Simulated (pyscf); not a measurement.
Routes from [H₂C=SiH]• (SMILES C=[SiH]) + H₂ (SMILES [H][H])

Candidate steps break at most two bonds and form at most two. Each was searched with GFN2-xTB (tblite) first. Optimised with ωB97X-D3(BJ)/def2-SVP in PySCF. Energies: ωB97M-D3(BJ)/def2-TZVP, eV, from the separated reactants, doublet surface; ΔG‡ with ideal gas, 1 atm, RRHO with modes under 100 cm⁻¹ raised to 100, one conformer, R ln 2 for chiral ones without a mode under 150 cm⁻¹.

| products | type | ΔE‡ | ΔE | ΔG‡ 298 K | ΔG‡ 900 K | ν‡ (cm⁻¹) |
|---|---|---|---|---|---|---|
| H₂C=SiH₂ + H• | hydrogen abstraction | 0.73 | +0.51 | 0.96 | 1.64 | 1035i |
| H₃C–SiH: [singlet] + H• | hydrogen abstraction | 0.85 | +0.51 | 1.08 | 1.75 | 1529i |
| H₃C–SiH₂• | hydrogen abstraction, then H• joins Si | 0.85 | -2.52 | 1.08 | 1.75 | 1527i |

The last two rows share one saddle, found twice: one descent ended at H₃C–SiH: + H•, the other at H₃C–SiH₂•. Their barriers count once, and the split between the two products isn't given by them.

Plain bond fissions and candidates not yet searched are not listed, and one of them may be faster. Each barrier is that of the saddle found; lower ones may exist.
